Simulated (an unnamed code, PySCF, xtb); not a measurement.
Pulling on the C1–S2 bond in CH4S (SMILES CS) (multiplicity 1 held, fragments rigid). Energies count from the point at 1.823 Å.
Geometry at that point (charge 0, multiplicity 1):
```xyz
6

C     -1.06958    -0.43496     0.07831
S      0.58509     0.31877    -0.05436
H     -1.21400    -0.90357     1.04945
H     -1.78307     0.38051    -0.02709
H     -1.24093    -1.15564    -0.71845
H      1.29399    -0.81181     0.09604
```

Restricted levels (R-, RO-) in cc, def2 and unpolarised 6-31G sets keep to the state of the molecule at rest. Levels need not reach the same state.

Rows in 6-31G* carry no dispersion term and start afresh at each structure (6-31G* with six Cartesian d functions). MP2/6-31G* freezes PySCF's default core.

The values were computed with the unnamed code (Gaussian basis) for Hartree–Fock, density functionals and correlated methods; PySCF for 6-31G* rows; xtb for the GFN methods.  The GFN methods have no spin term and hold the electronic entropy of 300 K.

Problem. Estimate the energy at R = 5.834 Å that GFN2-xTB returns for this input.

Solution. 4.11 eV

Problem. Predict the energy at R = 5.834 Å from R-MP2/6-31G*.

Solution. 3.41 eV

Problem. Give the energy at R = 5.834 Å at the level R-r2SCAN/cc-pV(T+d)Z.

Solution. 5.20 eV

Doubts at one or more of the structures used: a restricted determinant that unrestricted orbitals would lower (R-r2SCAN/cc-pV(T+d)Z, R-MP2/6-31G*).

The unnamed code is a quantum-chemistry and plane-wave program.
